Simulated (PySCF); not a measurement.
H3Si, charge -1, singlet, at the geometry of the source list (in this run its highest filled SCF level lies above zero, so its values depend strongly on the basis, on diffuse functions most of all). Base run: PySCF with PBE/def2-SVP.

The PySCF input:
```python
from pyscf import gto, scf, dft

mol = gto.M(
    atom='''
Si    0.21403400    0.21403400    0.21403400
H    -0.64210100   -0.64210100    1.07016900
H    -0.64210100    1.07016900   -0.64210100
H     1.07016900   -0.64210100   -0.64210100
''',
    basis='def2-svp',
    charge=-1,
    verbose=4,
)

mf = dft.RKS(mol)
mf.xc = 'pbe'
mf.kernel()
```

Variants of this job, named by their change:

```json
[
 {"change": "base", "ΔE vs base (mEh)": "0.000", "fitting functions": "-"},
 {"change": "auxbasis = def2-universal-jkfit", "ΔE vs base (mEh)": "-0.083", "fitting functions": "182"},
 {"change": "auxbasis = def2-universal-jfit", "ΔE vs base (mEh)": "-0.253", "fitting functions": "84"},
 {"change": "auxbasis = default (with mf = mf.density_fit())", "ΔE vs base (mEh)": "-0.253", "fitting functions": "84"},
 {"change": "auxbasis = cc-pvqz-jkfit", "ΔE vs base (mEh)": "-0.023", "fitting functions": "301"},
 {"change": "auxbasis = cc-pvtz-jkfit", "ΔE vs base (mEh)": "-0.033", "fitting functions": "211"},
 {"change": "auxbasis = def2-svp-ri", "ΔE vs base (mEh)": "-447.9", "fitting functions": "104"},
 {"change": "auxbasis = even-tempered beta=1.6", "ΔE vs base (mEh)": "-0.002", "fitting functions": "363"},
 {"change": "auxbasis = cc-pvdz-jkfit", "ΔE vs base (mEh)": "-0.044", "fitting functions": "181"},
 {"change": "auxbasis = def2-tzvp-ri", "ΔE vs base (mEh)": "-18.575", "fitting functions": "158"}
]
```

A fitting set is made for a task (jfit for Coulomb, jkfit for Coulomb and exchange, ri for correlation) and for a family of orbital bases.
